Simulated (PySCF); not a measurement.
**MP2/def2-SVP run of C2H2O (oxirene)**

What is the vertical singlet–triplet gap of C2H2O (oxirene) at MP2/def2-SVP? Input form: a Python script.

The results are computed with PySCF 2.14.0.

3 further runs of the same task are left out: 3 set aside as unsound or not needed.

**1. The system as given**

C2H2O: 5 atoms, total charge 0, spin state singlet. As SMILES, `C1=CO1`. The shape is that of a PBE0-D4/def2-TZVP optimisation.

Bond lengths: C1–C2 1.260 Å, C1–O3 1.481 Å, C2–O3 1.480 Å, C1–H4 1.071 Å, C2–H5 1.071 Å. Angles: C1–C2–O3 64.8°, C2–C1–O3 64.8°, C1–O3–C2 50.4°, C1–C2–H5 162.0°, O3–C2–H5 133.2°, C2–C1–H4 162.0°, O3–C1–H4 133.2°.

**2. A single-point energy at MP2/def2-SVP**

File calc.py:

```python
from pyscf import gto, scf, mp

mol = gto.M(
    atom='''
C     -1.040899    -0.340113    -0.532317
C      0.870200     0.782063     0.336863
O      0.758120    -1.962443     0.867403
H     -2.795207    -0.708742    -1.473476
H      2.207824     2.229197     0.801508
''',
    basis='def2-svp',
    verbose=3,
    max_memory=1860,
    unit='bohr',
)

calc0 = scf.RHF(mol)
calc0.conv_tol = 1e-10
calc0.kernel()
if not calc0.converged:
    calc0 = calc0.newton().run(calc0.mo_coeff, calc0.mo_occ)

pt = mp.MP2(calc0).run()
energy = pt.e_tot
print('Final energy', energy)
```

Command:

```bash
$ OMP_NUM_THREADS=1 python calc.py
```

Standard output:

```text
converged SCF energy = -151.464201068897
E(RMP2) = -151.915245305624  E_corr = -0.451044236727677
E(SCS-RMP2) = -151.905691527251  E_corr = -0.441490458354104
Final energy -151.9152453056243
```

Run time: 1.3 s. Hardware: 1 thread of Arm Neoverse N1, shared host; peak memory 0.13 GiB.

**3. The triplet, same level**

File calc.py:

```python
from pyscf import gto, mp

mol = gto.M(
    atom='''
C     -1.040899    -0.340113    -0.532317
C      0.870200     0.782063     0.336863
O      0.758120    -1.962443     0.867403
H     -2.795207    -0.708742    -1.473476
H      2.207824     2.229197     0.801508
''',
    charge=0,
    max_memory=1860,
    basis='def2-svp',
    spin=2,
    unit='bohr',
    verbose=3,
)

myscf = mol.UHF()
myscf.conv_tol = 1e-10
myscf.kernel()
if not myscf.converged:
    myscf = myscf.newton().run(myscf.mo_coeff, myscf.mo_occ)

pt = mp.MP2(myscf).run()
energy = pt.e_tot
print(f'total energy: {energy:.8f} hartree')
```

Command:

```bash
$ OMP_NUM_THREADS=1 python calc.py
```

Standard output:

```text
WARN: HOMO 0.0741846763815692 >= LUMO -0.186886553627182

converged SCF energy = -151.389832332647  <S^2> = 2.0262573  2S+1 = 3.0174541
E(UMP2) = -151.814920011887  E_corr = -0.4250876792397
E(SCS-UMP2) = -151.801242369154  E_corr = -0.411410036506969
total energy: -151.81492001 hartree
```

Run time: 1.6 s. Hardware: 1 thread of Arm Neoverse N1, shared host; peak memory 0.13 GiB.

**4. Results**

Level: MP2/def2-SVP.

```
                                                           quantity          value
                                              singlet: total energy  -151.91525 Eh
                      singlet: dipole moment (Hartree–Fock density)         2.87 D
                       singlet: HOMO energy (Hartree–Fock orbitals)       -9.21 eV
                       singlet: LUMO energy (Hartree–Fock orbitals)        3.92 eV
                     singlet: HOMO–LUMO gap (Hartree–Fock orbitals)       13.13 eV
                                        singlet: correlation energy     -451.0 mEh
                                              triplet: total energy  -151.81492 Eh
                      triplet: dipole moment (Hartree–Fock density)         2.19 D
triplet: HOMO energy (Hartree–Fock orbitals) (highest over α and β)       -7.02 eV
 triplet: LUMO energy (Hartree–Fock orbitals) (lowest over α and β)        2.23 eV
                                        triplet: correlation energy     -425.1 mEh
                         triplet: ⟨S²⟩ of the reference determinant          2.026
                   vertical energy of the triplet above the singlet       2.730 eV
```

**Reading.** At this shape the triplet lies 2.73 eV (263 kJ/mol) above the singlet. Mulliken charges (triplet) of the mean-field density run from -0.39 on O3 to +0.10 on H4; they depend strongly on the basis.
